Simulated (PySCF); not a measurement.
System: zinc-blende AlAs. Method: G0W0@PBE0 (GTH pseudopotentials, Gaussian basis, analytic continuation; PySCF).

The same calculation (at the measured cell, 22.677 Å³/atom) with different numerical settings; throughout: k mesh 2×2×2:

```
run  basis  gap over the k-points evaluated (eV)
---  -----  ------------------------------------
1       DZ                                 2.043
2       TZ                                 2.045
3       QZ                                   ___
```

### Question
Fill in the missing entries.

### Answer

- 3, gap over the k-points evaluated (eV): 2.138

In the column gap over the k-points evaluated (eV) the first row differs from the last by -0.095 and the next to last by -0.093.

The last row is no converged limit: other settings stay fixed.

Spin–orbit coupling is not included.
